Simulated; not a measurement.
Program: an electronic-structure code.

The input (input.yaml):

```yaml
crystal:
  periodic: [false, false, false]
  atoms:
    - { symbol: Al, position_ang: [0.456722, 0.0, 0.106217] }
    - { symbol: Cl, position_ang: [0.731273, 0.0, 2.184159] }
    - { symbol: H, position_ang: [1.682949, 0.0, -0.870691] }
    - { symbol: Cl, position_ang: [-1.504145, 0.0, -0.630484] }
basis:
  gaussian: { orbitals: def2-SVP }
hamiltonian:
  xc: r2scan
  dispersion: d4
neb:
  order_check: false
  images: 7
  f_tol: 0.05
  max_iterations: 8
  final_atoms:
    - { symbol: Al, position_ang: [-0.33335884, -9.24e-06, -1.34245707] }
    - { symbol: Cl, position_ang: [1.35203118, 2.74e-06, 1.45385528] }
    - { symbol: H, position_ang: [2.48391464, 3.76e-06, 0.83806093] }
    - { symbol: Cl, position_ang: [-2.13578798, 2.74e-06, -0.16025814] }
  initial_path:
    images:
      - { positions_ang: [[0.456722, 0.0, 0.106217], [0.731273, 0.0, 2.184159], [1.682949, 0.0, -0.870691], [-1.504145, 0.0, -0.630484]] }
      - { positions_ang: [[0.34233676, 0.0, 0.080019], [0.93475528, 0.0, 2.10716993], [1.70197714, 0.0, -0.64874426], [-1.61227018, 0.0, -0.74924367]] }
      - { positions_ang: [[0.22795152, 0.0, 0.053821], [1.13823757, 0.0, 2.03018086], [1.72100528, 0.0, -0.42679752], [-1.72039537, 0.0, -0.86800333]] }
      - { positions_ang: [[0.11356628, 0.0, 0.027623], [1.34171985, 0.0, 1.95319178], [1.74003342, 0.0, -0.20485078], [-1.82852055, 0.0, -0.986763]] }
      - { positions_ang: [[-0.00081896, 0.0, 0.001425], [1.54520213, 0.0, 1.87620271], [1.75906156, 0.0, 0.01709595], [-1.93664573, 0.0, -1.10552267]] }
      - { positions_ang: [[-0.08395393, -2.31e-06, -0.33454552], [1.49690939, 6.8e-07, 1.77061585], [1.94027483, 9.4e-07, 0.2223372], [-1.9864313, 6.8e-07, -0.86920654]] }
      - { positions_ang: [[-0.1670889, -4.62e-06, -0.67051603], [1.44861666, 1.37e-06, 1.665029], [2.1214881, 1.88e-06, 0.42757844], [-2.03621686, 1.37e-06, -0.63289041]] }
      - { positions_ang: [[-0.25022387, -6.93e-06, -1.00648655], [1.40032392, 2.05e-06, 1.55944214], [2.30270137, 2.82e-06, 0.63281969], [-2.08600242, 2.05e-06, -0.39657427]] }
      - { positions_ang: [[-0.33335884, -9.24e-06, -1.34245707], [1.35203118, 2.74e-06, 1.45385528], [2.48391464, 3.76e-06, 0.83806093], [-2.13578798, 2.74e-06, -0.16025814]] }
  n_images: 5
```

Launched with:

```bash
$ dft run input.yaml --threads 1 --pin off --max-ram 2048MiB --backend cpu --events-out ev --progress --plain --runs-dir out
```

Problem. What happens when this is run?

Solution. The input was rejected before any iteration.

```
Error: YAML parse error: error: line 34 column 3: unknown field `n_images`, expected one of images, spring, climbing, order_check, relax_end_points, f_tol, exx_force_gate, max_iterations, max_displacement, density_extrapolation, optimiser, initial_path, freeze_fraction, magnetization_jump, magnetization_bend, levels_near_fermi, parallel_images, constraints, final_atoms
  --> <input>:34:3
   |
32 |       - { positions_ang: [[-0.25022387, -6.93e-06, -1.00648655], [1…
33 |       - { positions_ang: [[-0.33335884, -9.24e-06, -1.34245707], [1…
34 |   n_images: 5
   |   ^ unknown field `n_images`, expected one of images, spring, climbing, order_check, relax_end_points, f_tol, exx_force_gate, max_iterations, max_displacement, density_extrapolation, optimiser, initial_path, freeze_fraction, magnetization_jump, magnetization_bend, levels_near_fermi, parallel_images, constraints, final_atoms
```

The r2SCAN-D4/def2-SVP path search behind this (4 atoms in its input) lasted 0.02 s of wall time on one thread of Arm Neoverse V1. The host was shared with other jobs. The program was a development build.
